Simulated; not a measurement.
System: HgS (P3₂21, No. 154). Method: r²SCAN-D4 (plane waves, PAW).

Numerical settings: plane-wave cutoff 560 eV, 12×12×4 k mesh (along the axes of the cell as run), Fermi–Dirac smearing 0.01 eV, scalar-relativistic PAW data made under PBE.

Shape and atoms are relaxed at each volume.

The direct gap at Γ against volume; x = 100 ln(V/24.367 Å³). One gap is withheld.

```
V (Å³/atom)      x  gap (eV)
-----------  -----  --------
23.392       -4.08     1.664
23.880       -2.02     1.744
24.367        0.00     1.816
24.854        1.98     1.891
25.342        3.92         ?
```

Fit a straight line to the rows shown, give the volume deformation potential and predict the withheld gap.

Means of the 4 rows: x̄ = -1.030, ȳ = 1.7788 eV. Σ(x − x̄)(y − ȳ) = 0.7606 and Σ(x − x̄)² = 20.404, so the slope is 0.0373 eV per unit of x, and dE_g/d ln V = 3.7 eV. At x = 3.92: 1.7788 + (0.0373) × (3.92 − (-1.030)) = 1.963 eV. The run gives 1.958 eV, 0.005 eV below the line.

Spin–orbit coupling is not included.

Note: the bulk modulus comes from volumes at which shape and atoms were relaxed.
